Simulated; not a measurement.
# CH2ClFO2: the cost of one run

Method: RKS B3LYP-D4/6-31G*.

## 1. The structure to begin with

Bond lengths: O1–C2 1.365 Å, C2–O3 1.365 Å, C2–F4 1.329 Å, C2–Cl5 1.755 Å, O1–H6 1.036 Å, O3–H7 0.981 Å. Angles: O1–C2–O3 108.1°, O1–C2–F4 109.9°, O1–C2–Cl5 112.7°, O3–C2–F4 103.8°, O3–C2–Cl5 110.7°, F4–C2–Cl5 111.2°, C2–O1–H6 101.5°, C2–O3–H7 104.5°.

Coordinates:

```xyz
7

O    -0.9809    0.1030    0.7724
C    -0.0547   -0.0659   -0.2165
O     1.1820   -0.0953    0.3599
F    -0.1826   -1.2743   -0.7537
Cl   -0.1383    1.1866   -1.4424
H    -1.1332    1.1273    0.7411
H     1.3690   -1.0493    0.4934
```

## 2. Preparing the start

Contents of input.yaml:

```yaml
crystal:
  periodic: [false, false, false]
  atoms:
    - { symbol: O, position_ang: [-0.9809, 0.103, 0.7724] }
    - { symbol: C, position_ang: [-0.0547, -0.0659, -0.2165] }
    - { symbol: O, position_ang: [1.182, -0.0953, 0.3599] }
    - { symbol: F, position_ang: [-0.1826, -1.2743, -0.7537] }
    - { symbol: Cl, position_ang: [-0.1383, 1.1866, -1.4424] }
    - { symbol: H, position_ang: [-1.1332, 1.1273, 0.7411] }
    - { symbol: H, position_ang: [1.369, -1.0493, 0.4934] }
basis:
  gaussian: { orbitals: "6-31G*" }
hamiltonian:
  xc: b3lyp
  dispersion: d4
relax:
  f_tol: 0.02
  max_steps: 40
scf:
  lower_state_search: "off"
```

Command:

```bash
$ dft run input.yaml --threads 1 --pin off --max-ram 2048MiB --backend cpu --events-out ev --progress --plain --runs-dir out
```

**Question.** How long does this run take on 1 thread of Arm Neoverse V2, shared host, and how much memory does it need?

About 35 s, with a peak of 0.14 GiB.
